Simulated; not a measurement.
Program: an electronic-structure code.

Input file:

```yaml
crystal:
  periodic: [false, false, false]
  atoms:
    - { symbol: B, position_ang: [-0.066753, -0.014873, -0.033291] }
    - { symbol: H, position_ang: [0.000123, -0.452296, 1.101369] }
    - { symbol: F, position_ang: [1.047786, 0.466525, -0.619077] }
    - { symbol: "N", position_ang: [-1.276387, -0.002461, -0.739769] }
    - { symbol: H, position_ang: [-2.145346, -0.354552, -0.342546] }
    - { symbol: H, position_ang: [-1.361222, 0.357657, -1.691686] }
basis:
  gaussian: { orbitals: def2-SVP }
hamiltonian:
  xc: pbe
  dispersion: d4
md:
  timestep: 0.5
  n_steps: 25
  ensemble: nvt_langevin
  initial_velocities: maxwell_boltzmann
  seed: 285751
  masses: [{ species: H, mass: 10.0 }]
```

Command:

```bash
$ dft run input.yaml --threads 1 --pin off --max-ram 2048MiB --backend cpu --events-out ev --progress --plain --runs-dir out
```

**Question.** What does the program answer?

**Answer.** The program refused the input.

```
Error: invalid value for `md.temperature`: is required — the nvt_* ensembles, npt_langevin and the maxwell_boltzmann velocity draw need a target temperature in K
```

Cost: the PBE-D4/def2-SVP dynamics run behind this (6 atoms in its input) lasted 0.02 s of wall time on one thread of Arm Neoverse V1. The host was shared, and the program was a development build.
